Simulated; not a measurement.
System: rock-salt ErN. Method: PBE (plane waves, PAW).

Settings: plane-wave cutoff 500 eV, spin-polarised with parallel moments, scalar-relativistic PAW data made under PBE.

Computed at the level's own relaxed cell.

Problem. Give the computed volume per atom and equilibrium lattice constant a.

Solution. 
* **volume per atom**: 14.32 Å³/atom
* **equilibrium lattice constant a**: 4.857 Å

Note: the magnetic order was assumed, not searched for or taken from measurement; the 4f shell is treated without U or exact exchange, so its levels and filling can be wrong.

Spin–orbit coupling is not included.

Static lattice: no zero-point or thermal effects.
